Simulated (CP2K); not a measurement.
**GFN1-xTB run of CN− (cyanide)**

What is the vertical ionisation energy of CN− (cyanide) at GFN1-xTB? 

Program for the calculation: CP2K 2026.2.

5 further runs of the same task are left out: 1 that didn't finish, 4 set aside as unsound or not needed.

### Step 1. The molecule

CN− has 2 atoms, charge -1, and is taken as a singlet. SMILES: `[C-]#N`. Geometry: relaxed at PBE0-D4/def2-TZVPD.

Bond lengths: C1–N2 1.170 Å.

### Step 2. A single-point energy at GFN1-xTB

Contents of gas.inp:

```
&GLOBAL
   PROJECT gas
   RUN_TYPE ENERGY
   PRINT_LEVEL MEDIUM
&END GLOBAL

&FORCE_EVAL
   METHOD QUICKSTEP
   &DFT
      CHARGE -1
      &QS
         METHOD XTB
         EPS_DEFAULT 1.0E-10
         &XTB
            GFN_TYPE TBLITE
            &TBLITE
               METHOD GFN1
            &END TBLITE
            CHECK_ATOMIC_CHARGES F
         &END XTB
      &END QS
      &POISSON
         PERIODIC NONE
         POISSON_SOLVER ANALYTIC
      &END POISSON
      &SCF
         SCF_GUESS ATOMIC
         EPS_SCF 1.0E-06
         MAX_SCF 150
         ADDED_MOS 4
         &DIAGONALIZATION
            ALGORITHM STANDARD
         &END DIAGONALIZATION
         &MIXING
            METHOD DIRECT_P_MIXING
            ALPHA 0.4
         &END MIXING
         &SMEAR ON
            METHOD FERMI_DIRAC
            ELECTRONIC_TEMPERATURE [K] 300
         &END SMEAR
      &END SCF
      &PRINT
         &MOMENTS
            PERIODIC F
            REFERENCE COM
            MAX_MOMENT 1
         &END MOMENTS
         &MO ON
            ENERGIES T
            OCCUPATION_NUMBERS T
            NDIGITS 6
            &EACH
               QS_SCF 0
            &END EACH
            ADD_LAST NUMERIC
         &END MO
         &HIRSHFELD OFF
         &END HIRSHFELD
      &END PRINT
   &END DFT
   &SUBSYS
      &CELL
         ABC 9 8.3 8.5
         PERIODIC NONE
      &END CELL
      &COORD
         SCALED T
         C    0.55552222   0.48051807   0.53027059
         N    0.44447778   0.51948193   0.46972941
      &END COORD
   &END SUBSYS
&END FORCE_EVAL
```

Run with:

```sh
$ OMP_NUM_THREADS=1 cp2k.psmp gas.inp > gas.out
```

What it wrote:

```text
CP2K| version string:                                       CP2K version 2026.2
[...]
 GLOBAL| Method name                                                        CP2K
[...]
 GLOBAL| Run type                                                         ENERGY
[...]
                             - Atoms:                                          2
[...]
                             - Spherical basis functions:                      8
[...]
 Number of electrons:                                                         10
[...]
  *** SCF run converged in     7 steps ***
[...]
  Fermi energy:                                                 0.09615840795409
[...]
 TB_DIPOLE| Moment [Debye]          0.10095220      -0.03266755       0.05198120
 TB_DIPOLE| Derivative [a.u.]       0.00000000       0.00000000       0.00000000
[...]
 ENERGY| Total FORCE_EVAL ( QS ) energy [hartree]             -5.382210590682351
[...]
```

Wall time 0.88 s (1 thread of Intel Xeon Platinum 8488C (Sapphire Rapids), shared host); peak memory 0.19 GiB.

### Step 3. Doublet neutral CN, same level

Contents of qs.inp:

```
&GLOBAL
  PROJECT qs
  RUN_TYPE ENERGY
  PRINT_LEVEL MEDIUM
&END GLOBAL
&FORCE_EVAL
  METHOD QUICKSTEP
  &DFT
    CHARGE 0
    MULTIPLICITY 2
    UNRESTRICTED_KOHN_SHAM T
    &QS
      METHOD XTB
      EPS_DEFAULT 1.0E-10
      &XTB
        GFN_TYPE TBLITE
        &TBLITE
          METHOD GFN1
        &END TBLITE
        CHECK_ATOMIC_CHARGES F
      &END XTB
    &END QS
    ! no periodic images
    &POISSON
      PERIODIC NONE
      POISSON_SOLVER ANALYTIC
    &END POISSON
    ! self-consistent field
    &SCF
      SCF_GUESS ATOMIC
      EPS_SCF 1.0E-06
      MAX_SCF 150
      ADDED_MOS 4
      &DIAGONALIZATION
        ALGORITHM STANDARD
      &END DIAGONALIZATION
      &MIXING
        METHOD DIRECT_P_MIXING
        ALPHA 0.4
      &END MIXING
      &SMEAR ON
        METHOD FERMI_DIRAC
        ELECTRONIC_TEMPERATURE [K] 300
        FIXED_MAGNETIC_MOMENT 1.0
      &END SMEAR
    &END SCF
    ! extra output
    &PRINT
      &MOMENTS
        PERIODIC F
        REFERENCE COM
        MAX_MOMENT 1
      &END MOMENTS
      &MO ON
        ENERGIES T
        OCCUPATION_NUMBERS T
        NDIGITS 6
        &EACH
          QS_SCF 0
        &END EACH
        ADD_LAST NUMERIC
      &END MO
      &HIRSHFELD OFF
      &END HIRSHFELD
    &END PRINT
  &END DFT
  &SUBSYS
    ! vacuum box
    &CELL
      ABC [angstrom] 9 8.3 8.5
      PERIODIC NONE
    &END CELL
    &COORD
      SCALED T
      C    0.55552222   0.48051807   0.53027059
      N    0.44447778   0.51948193   0.46972941
    &END COORD
  &END SUBSYS
&END FORCE_EVAL
```

Run with:

```sh
$ OMP_NUM_THREADS=1 cp2k.psmp qs.inp > qs.out
```

What it wrote:

```text
CP2K| version string:                                       CP2K version 2026.2
[...]
 GLOBAL| Method name                                                        CP2K
[...]
 GLOBAL| Run type                                                         ENERGY
[...]
                             - Atoms:                                          2
[...]
                             - Spherical basis functions:                      8
[...]
 Number of electrons:                                                          5
[...]
  *** SCF run converged in    14 steps ***
[...]
  Fermi energy:                                                -0.38597966991245
[...]
 TB_DIPOLE| Moment [Debye]          0.96163947      -0.31118096       0.49515681
 TB_DIPOLE| Derivative [a.u.]       0.00000000       0.00000000       0.00000000
[...]
 ENERGY| Total FORCE_EVAL ( QS ) energy [hartree]             -5.146842310600206
[...]
```

It took 0.9 s on 1 thread of Intel Xeon Platinum 8488C (Sapphire Rapids), shared host; peak memory 0.19 GiB.

### Step 4. Summary of results

Level: GFN1-xTB.

| quantity | value |
| --- | --- |
| singlet CN−: total energy | -5.38221 Eh |
| singlet CN−: HOMO energy | -1.38 eV |
| singlet CN−: LUMO energy | 3.55 eV |
| singlet CN−: HOMO–LUMO gap | 4.93 eV |
| doublet neutral CN: total energy | -5.14684 Eh |
| doublet neutral CN: dipole moment (from atomic charges alone) | 1.13 D |
| doublet neutral CN: HOMO energy (highest over α and β) | -12.59 eV |
| doublet neutral CN: LUMO energy (lowest over α and β) | -11.68 eV |
| vertical detachment energy (to the doublet neutral) | 6.405 eV |

What this shows: The vertical ionisation energy comes to 6.40 eV (618 kJ/mol). xTB total energies overstate such differences by several eV unless an empirical shift is taken off; none is applied here. The dipole (doublet neutral CN) comes from point charges on the atoms alone, without atomic dipoles, so it is partial.
